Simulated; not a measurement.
Input (CCSD(T)/def2-SVPD):

Input:
```yaml
crystal:
  periodic: [false, false, false]
  atoms:
    - {symbol: C, position_ang: [0.69119723, -0.01856736, -0.29104200]}
    - {symbol: N, position_ang: [-0.41966590, 0.06230728, 0.28767439]}
    - {symbol: H, position_ang: [-1.20952209, -0.32474676, -0.26746878]}
basis:
  gaussian:
    orbitals: def2-SVPD
magnetization: {spin_polarized: true, initial_magnetization: 2}
correlation: {method: ccsd_t, electrons: outside_noble_gas}
```

End of the output:

```
mean field: 0.08 GiB planned
mean field evaluation 1: about -2519.2412 eV, gradient 1.4e1 eV
mean field evaluation 2: about -2519.2452 eV, gradient 1.4e1 eV
mean field evaluation 4: about -2520.6229 eV, gradient 3.7e0 eV
mean field evaluation 8: about -2521.1403 eV, gradient 1.2e0 eV
mean field evaluation 16: about -2521.3412 eV, gradient 2.2e-6 eV
mean field evaluation 32: about -2517.5662 eV, gradient 2.0e1 eV
mean field evaluation 64: about -2520.0221 eV, gradient 4.9e-5 eV
mean field evaluation 96: about -2520.0221 eV, gradient 2.3e-2 eV
mean field evaluation 128: about -2512.3147 eV, gradient 1.0e1 eV
mean field evaluation 160: about -2516.5662 eV, gradient 1.9e1 eV
mean field evaluation 192: about -2520.2858 eV, gradient 2.0e0 eV
mean field evaluation 224: about -2520.4303 eV, gradient 2.6e0 eV
mean field evaluation 256: about -2519.9181 eV, gradient 3.9e0 eV
mean field evaluation 288: about -2519.3448 eV, gradient 1.2e-1 eV
mean field evaluation 320: about -2519.4983 eV, gradient 4.0e-2 eV
mean field evaluation 352: about -2519.8192 eV, gradient 1.4e0 eV
mean field evaluation 384: about -2520.1260 eV, gradient 1.4e0 eV
mean field evaluation 416: about -2520.4270 eV, gradient 2.6e0 eV
mean field evaluation 448: about -2517.4840 eV, gradient 2.6e0 eV
mean field -2521.34116850 eV, -92.6575789160 hartree, gradient 2.9e-6 eV, S^2 2.313776; 10 other end points of the search recorded, 0 dependent functions left out
determinant -2521.34116850 eV, -92.6575789160 hartree, with singles and doubles -2528.48666367 eV, -92.9201710200 hartree
determinant -2520.02211703 eV, -92.6091046685 hartree, with singles and doubles -2526.84431943 eV, -92.8598159826 hartree
determinant -2519.49863293 eV, -92.5898669828 hartree, with singles and doubles -2526.20668894 eV, -92.8363834941 hartree
determinant -2519.35110735 eV, -92.5844455176 hartree, with singles and doubles -2526.77057943 eV, -92.8571060875 hartree
2 core orbitals not correlated
reference -2521.34116850 eV, -92.6575789160 hartree; 6, 4 occupied and 40, 42 virtual orbitals, 477 factors
second order -6.21922718 eV of doubles, -0.00000000 eV of singles
coupled cluster: 0.12 GiB planned
cycle   1  -7.14544381 eV  change   -2.1e-1 eV  update   2.4e-2
cycle   2  -7.16501378 eV  change   -2.0e-2 eV  update   8.8e-3
cycle   3  -7.17353510 eV  change   -8.5e-3 eV  update   5.5e-3
cycle   4  -7.18253000 eV  change   -9.0e-3 eV  update   3.9e-3
cycle   5  -7.19226691 eV  change   -9.7e-3 eV  update   2.6e-3
cycle   6  -7.19568842 eV  change   -3.4e-3 eV  update   1.2e-3
cycle   7  -7.19599850 eV  change   -3.1e-4 eV  update   5.0e-4
cycle   8  -7.19555642 eV  change    4.4e-4 eV  update   2.8e-4
cycle   9  -7.19519285 eV  change    3.6e-4 eV  update   1.6e-4
cycle  10  -7.19495725 eV  change    2.4e-4 eV  update   7.9e-5
cycle  11  -7.19487750 eV  change    8.0e-5 eV  update   3.6e-5
cycle  12  -7.19485576 eV  change    2.2e-5 eV  update   1.5e-5
cycle  13  -7.19485117 eV  change    4.6e-6 eV  update   5.9e-6
coupled cluster: 0.12 GiB planned
perturbative correction -0.30560219 eV, -0.0112306733 hartree
Total energy: -2528.84162186 eV, -92.9332154930 hartree
```

The determinant is spin-contaminated: <S^2> is 2.31 against 2.00 for a pure state.
